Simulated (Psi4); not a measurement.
**C2Si: SCAN/def2-TZVPD (ints tolerance 1e-10, sweep point 5)**

Aim: the vertical singlet–triplet gap of C2Si at SCAN/def2-TZVPD (ints tolerance 1e-10, sweep point 5), from 2 runs. 

Program for the calculation: Psi4 1.11.

4 further runs of the same task are left out: 1 that didn't finish, 3 set aside as unsound or not needed.

### 1 The system as given

C2Si has 3 atoms, charge 0, and is taken as a singlet. Geometry: relaxed at GFN2-xTB.

Bond lengths: C1–C2 1.259 Å, C2–Si3 1.781 Å. Angles: C1–C2–Si3 180.0°.

### 2 The energy at SCAN/def2-TZVPD (ints tolerance 1e-10, sweep point 5)

Input file job.dat:

```
memory 1.6 GB

molecule {
  0 1
  C     -1.111830     0.737510    -0.522770
  C     -0.135170     0.089220    -0.063600
  Si     1.247000    -0.826740     0.586370
  symmetry c1
}

set basis def2-TZVPD
set puream true
set scf_type direct
set dft_radial_points 99
set dft_spherical_points 590
set ints_tolerance 1e-10
set maxiter 60

energy('scan')
```

Launch:

```bash
$ psi4 job.dat job.out -n 1
```

job.out:

```text
[...]
  Running in c1 symmetry.
[...]
  Nuclear repulsion =   54.713062063293620
[...]
  Multiplicity = 1
[...]
  Nalpha       = 13
  Nbeta        = 13
[...]
    Number of basis functions: 117
[...]
   @DF-RKS iter   1:  -365.07737028883480   -2.50329e-01   7.07803e-03 ADIIS/DIIS
[...]
   @RKS iter  12:  -365.52083134836886    3.00787e-09   6.58727e-07 DIIS
[...]
    Orbital Energies [Eh]
    ---------------------
    Doubly Occupied:
       1A    -65.928336     2A    -10.066487     3A    -10.023174
       4A     -5.287703     5A     -3.633185     6A     -3.633185
       7A     -3.624368     8A     -0.717279     9A     -0.529544
      10A     -0.328597    11A     -0.282995    12A     -0.282995
      13A     -0.243921
[...]
  @RKS Final Energy:  -365.52083134836886
   => Energetics <=
    Nuclear Repulsion Energy =             54.7130620632936200
    One-Electron Energy =                -611.0841065746426466
    Two-Electron Energy =                 222.3779959558734731
    DFT Exchange-Correlation Energy =     -31.5277827928932552
    Empirical Dispersion Energy =           0.0000000000000000
    VV10 Nonlocal Energy =                  0.0000000000000000
    Total Energy =                       -365.5208313483688585
[...]
 Multipole Moments:
 ------------------------------------------------------------------------------------
     Multipole            Electronic (a.u.)      Nuclear  (a.u.)        Total (a.u.)
 ------------------------------------------------------------------------------------
 L = 1.  Multiply by 2.5417464519 to convert [e a0] to [Debye]
 Dipole X            :          1.6589629            0.0207775            1.6797404
 Dipole Y            :         -1.0010473           -0.0125334           -1.0135807
 Dipole Z            :         -0.0000000            0.0000000           -0.0000000
 Magnitude           :                                                    1.9618546
[...]
```

It took 15 s on 1 thread of Intel Xeon 6975P-C (Granite Rapids), shared host; peak memory 0.88 GiB.

### 3 The triplet, same level

Input file input.inp:

```
memory 1600 MB

molecule system {
  0 3
  C     -1.111830     0.737510    -0.522770
  C     -0.135170     0.089220    -0.063600
  Si     1.247000    -0.826740     0.586370
  symmetry c1
}

set {
  basis def2-TZVPD
  reference uks
  puream true
  scf_type direct
  dft_radial_points 99
  dft_spherical_points 590
  ints_tolerance 1e-10
  maxiter 150
}

e_tot = energy("scan")
```

Launch:

```bash
$ psi4 -i input.inp -o input.out -n 1
```

input.out:

```text
[...]
  Running in c1 symmetry.
[...]
  Nuclear repulsion =   54.713062063293620
[...]
  Multiplicity = 3
[...]
  Nalpha       = 14
  Nbeta        = 12
[...]
    Number of basis functions: 117
[...]
   @DF-UKS iter   1:  -364.69073138266850    1.36309e-01   8.67237e-03 DIIS/ADIIS
[...]
   @UKS iter  16:  -365.46388507631514   -7.23082e-09   5.64376e-07 DIIS
[...]
   @S^2 Observed:                2.088131043E+00
[...]
    Orbital Energies [Eh]
    ---------------------
    Alpha Occupied:
       1A    -65.878723     2A    -10.124865     3A    -10.059975
       4A     -5.240871     5A     -3.588214     6A     -3.584177
       7A     -3.580467     8A     -0.745286     9A     -0.536005
      10A     -0.392982    11A     -0.306017    12A     -0.304416
      13A     -0.293953    14A     -0.182161
    Alpha Virtual:
      15A     -0.156844    16A     -0.010860    17A     -0.010045
      18A      0.021752    19A      0.035469    20A      0.074152
      21A      0.087298    22A      0.090556    23A      0.115893
      24A      0.117386    25A      0.123961    26A      0.167953
[...]
  @UKS Final Energy:  -365.46388507631514
   => Energetics <=
    Nuclear Repulsion Energy =             54.7130620632936200
    One-Electron Energy =                -611.2003193710222604
    Two-Electron Energy =                 222.5831970971122473
    DFT Exchange-Correlation Energy =     -31.5598248656986904
    Empirical Dispersion Energy =           0.0000000000000000
    VV10 Nonlocal Energy =                  0.0000000000000000
    Total Energy =                       -365.4638850763151368
[...]
 Multipole Moments:
 ------------------------------------------------------------------------------------
     Multipole            Electronic (a.u.)      Nuclear  (a.u.)        Total (a.u.)
 ------------------------------------------------------------------------------------
 L = 1.  Multiply by 2.5417464519 to convert [e a0] to [Debye]
 Dipole X            :          0.1160541            0.0207775            0.1368316
 Dipole Y            :         -0.0699020           -0.0125334           -0.0824354
 Dipole Z            :          0.0003005            0.0000000            0.0003005
 Magnitude           :                                                    0.1597453
[...]
```

Run time: 28 s. Hardware: 1 thread of Intel Xeon 6975P-C (Granite Rapids), shared host; peak memory 0.88 GiB.

### 4 What came out

Level: SCAN/def2-TZVPD (ints tolerance 1e-10, sweep point 5).

```
                                        quantity          value
                           singlet: total energy  -365.52083 Eh
                          singlet: dipole moment         4.99 D
                            singlet: HOMO energy       -6.64 eV
                            singlet: LUMO energy       -4.45 eV
                          singlet: HOMO–LUMO gap        2.19 eV
                           triplet: total energy  -365.46389 Eh
                          triplet: dipole moment         0.41 D
     triplet: HOMO energy (highest over α and β)       -4.96 eV
                                   triplet: ⟨S²⟩          2.088
vertical energy of the triplet above the singlet       1.550 eV
```

**Reading.** At this shape the triplet lies 1.55 eV (36 kcal/mol) above the singlet.
